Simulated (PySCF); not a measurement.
PySCF input:

```python
from pyscf import gto, scf, dft

mol = gto.M(
    atom='''
    Cl   -0.00000000   -0.00000000   -0.07122178
    H     0.00000000    0.00000000    1.21077034
    ''',
    basis='def2-tzvpd',
    charge=0,
    spin=0,
    verbose=4,
)

mf = scf.RHF(mol).density_fit(auxbasis='def2-universal-jkfit')
mf.conv_tol = 1e-9
mf.max_cycle = 100
mf.max_memory = 1500
mf.kernel()
if not mf.converged:
    mf = mf.newton()
    mf.kernel(mf.make_rdm1())
mf.analyze()
```

### Question
Predict the final energy.

### Answer
-460.09902 Eh (HF/def2-TZVPD).
